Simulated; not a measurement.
**Cost against result**

The pair of NH3 (SMILES N, atoms 1–4) and C2H4O (SMILES CC=O, atoms 5–11), both closed shells, in one local arrangement (a lower one may exist), relaxed at PBE0-D4/def2-TZVP:

```csv
atom,x (Å),y (Å),z (Å)
N1,0.2172,-0.2913,-2.1457
H2,0.1782,0.4411,-2.8438
H3,0.1016,-1.1704,-2.6349
H4,-0.5894,-0.1742,-1.5385
C5,0.6574,0.1352,1.2491
C6,-0.8281,0.2110,1.3495
O7,-1.5917,0.1264,0.4229
H8,1.0869,1.0570,1.6559
H9,0.9810,-0.0168,0.2186
H10,1.0157,-0.6768,1.8907
H11,-1.2287,0.3587,2.3762
```

Interaction energies are counterpoise-corrected; the time is that of the whole pair.

Computed with an electronic-structure code (basis: as named in each row); correlated methods freeze the cores. B3LYP uses VWN-RPA correlation. Extrapolation: Hartree–Fock as exp(−7.88 √X), correlation as X^−2.97.

Times are rough, for one single point on 4 threads of a shared host (Arm Neoverse V1).

The estimate by CCSD(T) at an estimated basis limit (MP2 extrapolated from triple and quadruple zeta, plus CCSD(T) − MP2 in triple zeta) is -16.4 kJ/mol.

```
   method        basis  time (s)  interaction energy (kJ/mol)  method less estimate
       HF       STO-3G   under 1                         -1.1                  15.3
   PBE-D4       STO-3G   under 1                        -14.5                   1.9
    SPW92     def2-SVP   under 1                        -28.5                 -12.0
 B3LYP-D4        6-31G   under 1                        -23.1                  -6.7
   PBE-D4     def2-SVP   under 1                        -18.7                  -2.2
  PBE0-D4     def2-SVP   under 1                        -18.7                  -2.2
   PBE-D4  def2-TZVPPD         2                        -18.0                  -1.6
revPBE-D4  def2-TZVPPD         2                        -15.3                   1.1
  BLYP-D4  def2-TZVPPD         2                        -16.0                   0.5
 HSE06-D4  def2-TZVPPD         2                        -17.8                  -1.4
  wB97M-V     def2-SVP         3                        -16.9                  -0.5
  PBE0-D4  def2-TZVPPD         3                        -17.9                  -1.5
 B3LYP-D4  def2-TZVPPD         3                        -17.1                  -0.7
  CCSD(T)     def2-SVP         3                         -9.4                   7.0
r2SCAN-D4  def2-TZVPPD         4                        -16.7                  -0.2
   B2PLYP  def2-TZVPPD         6                        -13.0                   3.4
  wB97X-V  def2-TZVPPD         7                        -16.5                  -0.1
  wB97M-V  def2-TZVPPD         8                        -16.6                  -0.1
   B97M-V  def2-TZVPPD         8                        -16.9                  -0.5
      MP2  def2-QZVPPD        26                        -15.6                   0.8
  CCSD(T)  def2-TZVPPD       190                        -14.8                   1.6
```

No T1 diagnostic of these runs exceeds 0.015.
